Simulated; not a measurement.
# Structure relaxation of Ta2H

Theory: DFT PBE, scalar-relativistic, plane waves, PAW. Cutoff 420 eV, Γ-centred k mesh, Gaussian smearing, no spin polarisation in the final step.

This is the end of a relaxation of cell and atoms.

```
CELL_PARAMETERS angstrom
5.09761 0.00000 0.00000
0.00000 5.47565 0.00000
0.00000 0.00000 2.79404
ATOMIC_POSITIONS crystal
Ta 0.23799 0.35828 0.00000
Ta 0.76201 0.64172 0.00000
Ta 0.73799 0.14172 0.50000
Ta 0.26201 0.85828 0.50000
H 0.00000 0.00000 0.00000
H 0.50000 0.50000 0.50000
```

The zero of energy is the elements' standard structures at the same level (H₂ as a molecule); no fitted shifts are applied.

**Question.** What space group does it have?

**Answer.** Pnnm (No. 58). Conventional cell: a = 5.098 Å, b = 5.476 Å, c = 2.794 Å. Ta has 2 H at 2.08 Å and 1 H at 2.31 Å; H has 4 Ta at 2.08 Å and 2 Ta at 2.31 Å.

**Question.** How far does it lie from the elements in energy?

**Answer.** 0.05 eV/atom.

**Question.** Is it a metal?

**Answer.** Yes, bands cross the Fermi level on the 8×8×14 mesh.

The final run used a 8×8×14 mesh on its 6-atom cell and 0.10 eV smearing. For metals, differences of a few meV/atom aren't resolved. Spin–orbit coupling is left out. The cell came from a trial start, so Ta2H may not exist in this structure.

Cost: 3 runs of about 3.1 core-minutes in all, on Intel Xeon Platinum 8488C (Sapphire Rapids) (shared hosts).